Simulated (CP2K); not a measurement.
# PBE/def2-TZVPP run of H2O2 (hydrogen peroxide)

What is the vertical ionisation energy of H2O2 (hydrogen peroxide) at PBE/def2-TZVPP? 

The calculation is run with CP2K 2026.2.

3 further runs of the same task are left out: 2 that didn't finish, 1 set aside as unsound or not needed.

## 1. The structure to begin with

The species is H2O2 (4 atoms), meant as a singlet with charge 0. As SMILES, `OO`. The shape is that of a PBE0-D4/def2-TZVP optimisation.

Bond lengths: O1–O2 1.426 Å, O1–H3 0.965 Å, O2–H4 0.965 Å. Angles: O1–O2–H4 101.1°, O2–O1–H3 101.1°.

## 2. The energy at PBE/def2-TZVPP

Contents of run.inp:

```
&GLOBAL
  PROJECT_NAME run
  RUN_TYPE ENERGY
  PRINT_LEVEL MEDIUM
&END GLOBAL

&FORCE_EVAL
  METHOD Quickstep
  &DFT
    BASIS_SET_FILE_NAME ./def2_tzvpp.basis
    POTENTIAL_FILE_NAME POTENTIAL
    CHARGE 0
    MULTIPLICITY 1
    &QS
      METHOD GAPW
      EPS_DEFAULT 1.0E-10
    &END QS
    &MGRID
      CUTOFF 280
      REL_CUTOFF 50
      NGRIDS 4
    &END MGRID
    &POISSON
      PERIODIC NONE
      POISSON_SOLVER MULTIPOLE
    &END POISSON
    &SCF
      SCF_GUESS ATOMIC
      EPS_SCF 1.0E-07
      MAX_SCF 150
      ADDED_MOS 5
      &DIAGONALIZATION
        ALGORITHM STANDARD
      &END DIAGONALIZATION
      &MIXING
        METHOD BROYDEN_MIXING
        ALPHA 0.2
        NBUFFER 8
      &END MIXING
    &END SCF
    &XC
      &XC_FUNCTIONAL
        &GGA_X_PBE
        &END GGA_X_PBE
        &GGA_C_PBE
        &END GGA_C_PBE
      &END XC_FUNCTIONAL
    &END XC
    # extra output
    &PRINT
      &MOMENTS
        PERIODIC F
        REFERENCE COM
        MAX_MOMENT 1
      &END MOMENTS
      &MO ON
        ENERGIES T
        OCCUPATION_NUMBERS T
        NDIGITS 6
        &EACH
          QS_SCF 0
        &END EACH
        ADD_LAST NUMERIC
      &END MO
      &LOWDIN ON
      &END LOWDIN
      &HIRSHFELD OFF
      &END HIRSHFELD
    &END PRINT
  &END DFT
  # structure
  &SUBSYS
    # box in angstrom
    &CELL
      ABC [angstrom] 7.7 9.1 8.2
      PERIODIC NONE
    &END CELL
    &COORD
      UNIT bohr
      O     -0.9199187    -1.0981199     0.0578256
      O      0.0912738     1.3764765     0.3909843
      H      0.3522449    -2.1108241     0.8832580
      H      0.4764000     1.8326564    -1.3320679
    &END COORD
    &TOPOLOGY
      &CENTER_COORDINATES
      &END CENTER_COORDINATES
    &END TOPOLOGY
    &KIND O
      BASIS_SET def2-TZVPP
      POTENTIAL ALL
      LEBEDEV_GRID 194
      RADIAL_GRID 100
    &END KIND
    &KIND H
      BASIS_SET def2-TZVPP
      POTENTIAL ALL
      LEBEDEV_GRID 194
      RADIAL_GRID 100
    &END KIND
  &END SUBSYS
&END FORCE_EVAL
```

Command:

```bash
$ OMP_NUM_THREADS=1 cp2k.psmp -i run.inp > run.out 2>&1
```

Log:

```text
CP2K| version string:                                       CP2K version 2026.2
[...]
 GLOBAL| Method name                                                        CP2K
[...]
 GLOBAL| Run type                                                         ENERGY
[...]
 DFT| Spin restricted Kohn-Sham (RKS) calculation                            RKS
 DFT| Multiplicity                                                             1
[...]
 DFT| Charge                                                                   0
[...]
 FUNCTIONAL| GGA_X_PBE:
[...]
 FUNCTIONAL| GGA_C_PBE:
[...]
 QS| Method:                                                                GAPW
[...]
 QS| Density cutoff [a.u.]:                                                140.0
[...]
 QS| Relative density cutoff [a.u.]:                                        25.0
[...]
                             - Atoms:                                          4
[...]
                             - Spherical basis functions:                     90
[...]
 Number of electrons:                                                         18
[...]
     1 NoMix/Diag. 0.20E+00    0.7     0.25258107      -151.6378227622 -1.52E+02
[...]
    42 Broy./Diag. 0.20E+00    0.9     0.00000009      -151.4660196650  5.02E-08
  *** SCF run converged in    42 steps ***
[...]
  Overlap energy of the core charge distribution:               0.00000008864937
  Self energy of the core charge distribution:               -148.64118837347587
  Core Hamiltonian energy:                                    -11.85456238158204
  Hartree energy:                                              37.33129582073740
  Exchange-correlation energy:                                 -6.61180065924658
[...]
                     Mulliken Population Analysis
 #  Atom  Element  Kind  Atomic population                           Net charge
       1     O        1          8.219264                             -0.219264
       2     O        1          8.219120                             -0.219120
       3     H        2          0.780747                              0.219253
       4     H        2          0.780869                              0.219131
 # Total charge                             18.000000                 -0.000000
[...]
  Dipole moment [Debye]
    X=  0.1484147E+01 Y= -0.4993688E+00 Z= -0.8030103E+00  Total=      1.7597977
 ENERGY| Total FORCE_EVAL ( QS ) energy [hartree]           -151.466019664959759
[...]
```

Run time: 32 s. Hardware: 1 thread of Arm Neoverse V1, shared host; peak memory 0.62 GiB.

## 3. The doublet cation at the same level

Contents of molecule.xyz:

```xyz
4

O     -0.486800    -0.581100     0.030600
O      0.048300     0.728400     0.206900
H      0.186400    -1.117000     0.467400
H      0.252100     0.969800    -0.704900
```

Contents of calc.inp:

```
&GLOBAL
    PROJECT calc
    RUN_TYPE ENERGY
    PRINT_LEVEL MEDIUM
&END GLOBAL
&FORCE_EVAL
    METHOD QUICKSTEP
    &DFT
        BASIS_SET_FILE_NAME ./def2_tzvpp.basis
        POTENTIAL_FILE_NAME POTENTIAL
        CHARGE 1
        MULTIPLICITY 2
        UNRESTRICTED_KOHN_SHAM T
        &QS
            METHOD GAPW
            EPS_DEFAULT 1.0E-10
        &END QS
        &MGRID
            CUTOFF 280
            REL_CUTOFF 50
            NGRIDS 4
        &END MGRID
        &POISSON
            PERIODIC NONE
            POISSON_SOLVER MULTIPOLE
        &END POISSON
        &SCF
            SCF_GUESS ATOMIC
            EPS_SCF 1.0E-06
            MAX_SCF 40
            &OT ON
                MINIMIZER DIIS
                PRECONDITIONER FULL_ALL
            &END OT
            &OUTER_SCF
                EPS_SCF 1.0E-06
                MAX_SCF 10
            &END OUTER_SCF
        &END SCF
        &XC
            &XC_FUNCTIONAL
                &GGA_X_PBE
                &END GGA_X_PBE
                &GGA_C_PBE
                &END GGA_C_PBE
            &END XC_FUNCTIONAL
        &END XC
        &PRINT
            &MOMENTS
                PERIODIC F
                REFERENCE COM
                MAX_MOMENT 1
            &END MOMENTS
            &MO_CUBES
                NLUMO 5
                NHOMO -1
                WRITE_CUBE F
            &END MO_CUBES
            &LOWDIN ON
            &END LOWDIN
            &HIRSHFELD OFF
            &END HIRSHFELD
        &END PRINT
    &END DFT
    &SUBSYS
        &CELL
            ABC [angstrom] 7.7 9.1 8.2
            PERIODIC NONE
        &END CELL
        &TOPOLOGY
            COORD_FILE_NAME molecule.xyz
            COORD_FILE_FORMAT XYZ
            &CENTER_COORDINATES
            &END CENTER_COORDINATES
        &END TOPOLOGY
        &KIND O
            BASIS_SET def2-TZVPP
            POTENTIAL ALL
            LEBEDEV_GRID 194
            RADIAL_GRID 100
        &END KIND
        &KIND H
            BASIS_SET def2-TZVPP
            POTENTIAL ALL
            LEBEDEV_GRID 194
            RADIAL_GRID 100
        &END KIND
    &END SUBSYS
&END FORCE_EVAL
```

Command:

```bash
$ OMP_NUM_THREADS=1 cp2k.psmp -i calc.inp > calc.out 2>&1
```

Log (excerpt; [...] marks lines left out):

```text
CP2K| version string:                                       CP2K version 2026.2
[...]
 GLOBAL| Method name                                                        CP2K
[...]
 GLOBAL| Run type                                                         ENERGY
[...]
 DFT| Spin unrestricted (spin-polarized) Kohn-Sham calculation               UKS
 DFT| Multiplicity                                                             2
[...]
 DFT| Charge                                                                   1
[...]
 FUNCTIONAL| GGA_X_PBE:
[...]
 FUNCTIONAL| GGA_C_PBE:
[...]
 QS| Method:                                                                GAPW
[...]
 QS| Density cutoff [a.u.]:                                                140.0
[...]
 QS| Relative density cutoff [a.u.]:                                        25.0
[...]
                             - Atoms:                                          4
[...]
                             - Spherical basis functions:                     90
[...]
 Number of electrons:                                                          9
[...]
     1 OT DIIS     0.15E+00    1.3     0.17460741      -141.2797582703 -1.41E+02
[...]
    28 OT DIIS     0.15E+00    1.3     0.00000050      -151.0570195379 -6.57E-10
  *** SCF run converged in    28 steps ***
[...]
  Overlap energy of the core charge distribution:               0.00000008864928
  Self energy of the core charge distribution:               -148.64118837347587
  Core Hamiltonian energy:                                    -12.45073658105090
  Hartree energy:                                              38.14547485904586
  Exchange-correlation energy:                                 -6.26733237936792
[...]
                     Mulliken Population Analysis
 #  Atom  Element  Kind  Atomic population (alpha,beta) Net charge  Spin moment
       1     O        1         4.159167     3.667171     0.173662     0.491996
       2     O        1         4.159083     3.667753     0.173164     0.491331
       3     H        2         0.340868     0.332579     0.326554     0.008289
       4     H        2         0.340882     0.332497     0.326621     0.008385
 # Total charge and spin        9.000000     8.000000     1.000000     1.000000
[...]
  Dipole moment [Debye]
    X=  0.1620854E+01 Y= -0.5460300E+00 Z= -0.8801930E+00  Total=      1.9235534
[...]
 HOMO - LUMO gap [eV] :    1.217779
 ENERGY| Total FORCE_EVAL ( QS ) energy [hartree]           -151.057019537909156
[...]
```

Run time: 90 s. Hardware: 1 thread of Arm Neoverse V1, shared host; peak memory 0.48 GiB.

## 4. Outcome

At PBE/def2-TZVPP:

| quantity | value |
| --- | --- |
| singlet H2O2: total energy | -151.46602 Eh |
| singlet H2O2: dipole moment | 1.76 D |
| singlet H2O2: HOMO energy | -6.20 eV |
| singlet H2O2: LUMO energy | -0.71 eV |
| singlet H2O2: HOMO–LUMO gap | 5.49 eV |
| doublet cation: total energy | -151.05702 Eh |
| doublet cation: HOMO energy (highest over α and β) | -17.36 eV |
| doublet cation: LUMO energy (lowest over α and β) | -16.14 eV |
| doublet cation: ⟨S²⟩ | 0.752 |
| vertical ionisation energy (to the doublet cation) | 11.129 eV |

What this shows: Removing an electron at fixed nuclei costs 11.13 eV (1074 kJ/mol). The negative HOMO energy of the first species, 6.20 eV, lies 4.93 eV below that difference.
